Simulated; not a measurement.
**Si (R-3, No. 148, 8 atoms in the primitive rhombohedral cell; start mp-571520; another form than the element's usual one): lattice parameter c of the hexagonal cell by level of theory**

No measured value is used here.

```
level (code)         value (Å)
-------------------  ---------
LDA             5.576
PBE             5.663
PBEsol            [?]
PBE-D3(BJ)      5.576
PBE-D4          5.580
```

Q: What belongs in the gaps?

A: 
- PBEsol, value (Å): 5.603

LDA, PBE, PBEsol, PBE-D3(BJ), PBE-D4: the relaxation could not lower the start's symmetry, so the cell can be a saddle point above a distorted one. PBE-D4: a distance lies near a switch of the dispersion term, which can move the cell. The program's density-functional and Hartree–Fock values are scalar-relativistic unless marked +SOC, with PAW data made under PBE.

A start named mp-… is a Materials Project structure, which need not be a measured phase.
